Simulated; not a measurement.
The gradient vanishes at this geometry of [hydrogen cyanide]+.

```xyz
3

C     -0.0369    -0.0642    -0.0095
N      1.1742     0.0561     0.0057
H     -1.1374     0.0081     0.0037
```
Charge +1, spin multiplicity 2.

Q: Is this stationary point a minimum or a saddle point for PBE-D3(BJ)/def2-TZVP, unrestricted? Give the evidence from the Hessian.

A: Minimum. Harmonic wavenumbers (cm⁻¹): 437, 1740, 3097. The finite-difference Hessian keeps the D3 coordination weights fixed. Another start of this set ends 86.8 kJ/mol lower at this level (bonds 1 C–N, 1 H–N; C∞v). At this point <S²> = 0.75.
